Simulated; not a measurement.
Input for the program: U-r2SCAN/cc-pV(T+d)Z on CH6Si (SMILES C[SiH3]), a point of a bond scan (R = 6.004 Å). Files ending in .json are basis or fitting sets from the Basis Set Exchange.

Input:
```yaml
crystal:
  periodic: [false, false, false]
  atoms:
    - {symbol: C, position_ang: [-1.23648686, -0.11630014, 0.01880170]}
    - {symbol: Si, position_ang: [4.74007596, 0.44583692, -0.07207638]}
    - {symbol: H, position_ang: [-1.68363263, 0.59555750, 0.71505463]}
    - {symbol: H, position_ang: [-1.52801724, -1.12125862, 0.32947400]}
    - {symbol: H, position_ang: [-1.65959714, 0.06752666, -0.97045772]}
    - {symbol: H, position_ang: [5.12973695, 1.81325394, -0.49489895]}
    - {symbol: H, position_ang: [5.34158321, -0.52392545, -1.01980730]}
    - {symbol: H, position_ang: [5.30886261, 0.19490681, 1.27475686]}
basis:
  gaussian:
    orbitals: cc-pV_T+d_Z.json
hamiltonian:
  xc: {name: r2SCAN}
magnetization: {spin_polarized: true, initial_magnetization: 0}
```

The log:

```
WARN dft: RAYON_NUM_THREADS=2 ignored (pool sized by the plan → 2); use --threads N
Functional definition: r2SCAN
integrals: 0.04 GiB planned
822 factors; their error is unknown
mean field: 0.48 GiB planned
mean field evaluation 1: about -8989.4065 eV, gradient 4.7e1 eV
mean field evaluation 2: about -8741.4988 eV, gradient 8.9e1 eV
mean field evaluation 4: about -8995.2353 eV, gradient 2.5e1 eV
mean field evaluation 8: about -8997.1531 eV, gradient 1.9e1 eV
mean field evaluation 16: about -9006.0406 eV, gradient 4.7e-4 eV
mean field evaluation 32: about -8996.8431 eV, gradient 2.1e1 eV
mean field -9007.67628012 eV, -331.0259976722 hartree, gradient 1.3e-5 eV, S^2 1.009207; 3 other end points of the search recorded, 0 dependent functions left out
reference -9007.67629734 eV, -331.0259983048 hartree; 13, 13 occupied and 140, 140 virtual orbitals, 822 factors
Total energy: -9007.67629734 eV, -331.0259983048 hartree
```

The calculation finished and met its thresholds. Its determinant has ⟨S²⟩ = 1.01, a mixture of spin states.

Cost: very roughly 7 core-seconds.
